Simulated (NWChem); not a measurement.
acetone (C3H6O); SMILES CC(C)=O

Program: NWChem. Structure relaxed at the PBE0/def2-SVP level. Level: PBE0/def2-SVP with SMD (1 M gas to 1 M solution), gas-phase geometry.

For solvent water:

```
Quantity                                     Value
-------------------------------------------  -----
cavity-dispersion-structure term (kcal/mol)    3.6
dipole in solution (D)                        4.04
```

### Question
What are these values for solvent toluene?

### Answer
| Item | Value |
|---|---|
| cavity-dispersion-structure term (kcal/mol) | -2.0 |
| dipole in solution (D) | 3.24 |
